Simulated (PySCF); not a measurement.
Species: N-cyanomethanimine, C2H2N2.
Cartesian coordinates in Å at the PBE0-D3(BJ)/def2-SVP level; atoms count from 1:
```
atom  x, y, z in Å
C1    -0.944   -0.025    0.122
N2     0.127   -0.628    0.454
C3     1.327   -0.120    0.176
N4     2.420    0.230   -0.017
H5    -0.964    0.941   -0.409
H6    -1.903   -0.493    0.378
```

The closed-shell ground state was solved at several levels (PySCF, density fitting, gas phase, non-relativistic).

```
              level  basis functions  total energy (Eh)  HOMO (eV)  LUMO (eV)  gap (eV)  dipole (D)
      B3LYP/6-31G-J               56          -186.8253      -7.96      -2.53      5.43        4.28
    CAM-B3LYP/pcJ-1              128          -186.7724      -9.90      -1.34      8.56        4.67
        B97-2/pcJ-1              128          -186.7944      -8.26      -2.60      5.66        4.58
B3LYP/aug-cc-pVTZ-J              224          -186.9382      -8.33      -2.86      5.47        4.56
        B3LYP/pcJ-0               58          -186.4877      -8.10      -2.70      5.40        4.36
      B3LYP/cc-pVTZ              148          -186.9307      -8.25      -2.73      5.52        4.49
           HF/pcJ-1              128          -185.7409     -11.82       1.53     13.35        5.28
          KT2/pcJ-1              128          -190.0429      -7.20      -3.46      3.74        4.34
```

**Question.** What might PBE0/pcJ-1 (128 basis functions) give for the same quantities?

**Answer.** Total energy -186.6409 Eh, HOMO -8.52 eV, LUMO -2.54 eV, gap 5.98 eV, dipole 4.60 D.

**Question.** Over all these levels, which gives the widest orbital gap and which the narrowest?

**Answer.** HF/pcJ-1 (Hartree–Fock, all exact exchange) has the widest, 13.35 eV, and KT2/pcJ-1 (GGA) the narrowest, 3.74 eV. The two share the basis. From the narrowest to the widest the HOMO moves by -4.62 eV and the LUMO by +4.99 eV. The HOMO need not be the same orbital at Hartree–Fock and at DFT levels.

**Question.** How much does the basis alone move the frontier levels among the 4 B3LYP rows?

**Answer.** The HOMO by 0.37 eV and the LUMO by 0.33 eV. By rising basis size (HOMO, LUMO in eV): 6-31G-J -7.96, -2.53; pcJ-0 -8.10, -2.70; cc-pVTZ -8.25, -2.73; aug-cc-pVTZ-J -8.33, -2.86.

**Question.** In the pcJ-1 basis, how does the gap go with the fixed share of exact exchange?

**Answer.** KT2 (0 %) 3.74 eV; B97-2 (21 %) 5.66 eV; PBE0 (25 %) 5.98 eV; HF (100 %) 13.35 eV. Each rise in the share widens the gap here.

**Question.** How far do the dipole and the HOMO energy spread over the levels?

**Answer.** The dipole runs from 4.28 to 5.28 D (mean 4.57 D) and the HOMO from -11.82 to -7.20 eV.

Time and hardware: 9 timed runs behind this (inputs of 6 atoms) took 3 to 17 s of wall time each (median 7.1 s), on one thread of Arm Neoverse V1 or Arm Neoverse V2. For example: B3LYP/pcJ-0 indirect spin-spin coupling, 3 s; HF/pcJ-1 indirect spin-spin coupling, 3.7 s; B97-2/pcJ-1 indirect spin-spin coupling, 7 s; KT2/pcJ-1 indirect spin-spin coupling, 7.8 s; B3LYP/cc-pVTZ indirect spin-spin coupling, 8 s; B3LYP/aug-cc-pVTZ-J indirect spin-spin coupling, 17 s. Each time covers all that its run computed. The hosts were shared with other jobs, which can slow a run.
